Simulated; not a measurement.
The input, for the program:

```yaml
crystal:
  periodic: [false, false, false]
  atoms:
    - {symbol: Zr, position_ang: [0.000000, 0.000000, 0.000000]}
    - {symbol: Cl, position_ang: [0.000000, 0.000000, 3.133000]}
basis:
  gaussian: {orbitals: def2-SVP}
magnetization: {spin_polarized: false, initial_magnetization: 7}
correlation: {method: sc_nevpt2, electrons: outside_noble_gas, active_space: {window: {electrons: 7, orbitals: 8}, states: [{multiplicity: 8, weights: [0.5, 0.5, 1, 1]}]}}
output: {forces: true}
```

```sh
$ dft run in.yaml --threads 1 --pin off --events-out ev --progress --plain --max-ram 2393MiB
```

The program prints:

```
810 factors; integrals over basis functions are off by at most 1.2e-7 eV
mean field evaluation 1: about -13747.1404 eV, gradient 3.0e1 eV
mean field evaluation 2: about -13747.1454 eV, gradient 3.0e1 eV
mean field evaluation 4: about -13750.4658 eV, gradient 1.7e1 eV
mean field evaluation 8: about -13752.0006 eV, gradient 9.4e-1 eV
mean field evaluation 16: about -13752.9376 eV, gradient 1.1e0 eV
mean field evaluation 32: about -13753.0271 eV, gradient 5.1e-1 eV
mean field evaluation 64: about -13752.6438 eV, gradient 3.5e0 eV
mean field evaluation 96: about -13752.7509 eV, gradient 4.4e-4 eV
mean field evaluation 128: about -13752.9670 eV, gradient 4.0e-2 eV
mean field evaluation 160: about -13752.8165 eV, gradient 3.4e-1 eV
mean field evaluation 192: about -13752.8777 eV, gradient 3.1e-2 eV
mean field evaluation 224: about -13752.8147 eV, gradient 1.2e-1 eV
mean field evaluation 256: about -13752.9039 eV, gradient 3.0e0 eV
mean field evaluation 288: about -13752.8557 eV, gradient 2.1e-1 eV
mean field evaluation 320: about -13753.0289 eV, gradient 6.6e-2 eV
mean field evaluation 352: about -13752.5163 eV, gradient 8.9e-1 eV
mean field evaluation 384: about -13752.8498 eV, gradient 6.3e-1 eV
mean field evaluation 416: about -13753.0223 eV, gradient 2.8e-1 eV
mean field evaluation 448: about -13752.3199 eV, gradient 2.4e0 eV
mean field evaluation 480: about -13752.7504 eV, gradient 5.4e-1 eV
mean field evaluation 512: about -13752.2355 eV, gradient 2.6e-1 eV
mean field evaluation 544: about -13753.0248 eV, gradient 3.6e-1 eV
mean field evaluation 576: about -13752.9445 eV, gradient 1.2e-1 eV
mean field evaluation 608: about -13752.2365 eV, gradient 6.0e-6 eV
mean field -13753.02933353 eV, -505.4145058690 hartree, gradient 4.2e-9 eV, S^2 15.750000; 31 other end points of the search recorded, 0 dependent functions left out
reference -13753.02933353 eV, -505.4145058690 hartree; 18, 11 occupied and 31, 38 virtual orbitals, 810 factors
state -13752.89892281 eV, -505.4097133636 hartree
state -13752.62353620 eV, -505.3995930922 hartree
state -13752.61376713 eV, -505.3992340858 hartree
state -13752.39703113 eV, -505.3912691845 hartree
state -13752.89892281 eV, -505.4097133636 hartree; corrected -13756.13636601 eV, -505.5286872068 hartree
state -13752.62353620 eV, -505.3995930922 hartree; corrected -13755.85399848 eV, -505.5183103913 hartree
state -13752.61376713 eV, -505.3992340858 hartree; corrected -13755.98097545 eV, -505.5229767088 hartree
state -13752.39703113 eV, -505.3912691845 hartree; corrected -13755.70553834 eV, -505.5128545819 hartree
an earlier search ended where averaged states of different weights were degenerate, so these states were given the mean of their weights and the orbitals were optimised with it; in the result, neighbours among these states lie up to 2.2e-1 eV apart
the calculation of the forces begins
Total energy: -13755.89509219 eV, -505.5198205573 hartree
Atom 0 at     0.000000     0.000000     0.000000 Å, force     0.000000    -0.000000    -0.690157 eV/Å
Atom 1 at     0.000000     0.000000     3.133000 Å, force    -0.000000     0.000000     0.690157 eV/Å
Dipole moment:    -0.000002     0.000001     2.031659 e Å
```

Natural occupations, averaged over the states: 1.0000 1.0000 1.0000 1.0000 0.8333 0.7222 0.7222 0.7222.

The total printed last is the weighted mean of the 4 states, 0.241 eV above the lowest of them, and is no single state's energy.

Forces (eV/Å):
```
Zr   0.000  0.000 -0.690
Cl   0.000  0.000  0.690
```

Ran on 1 thread of Intel Xeon 6975P-C, shared host: 21 s wall, 0.16 GiB peak host memory.
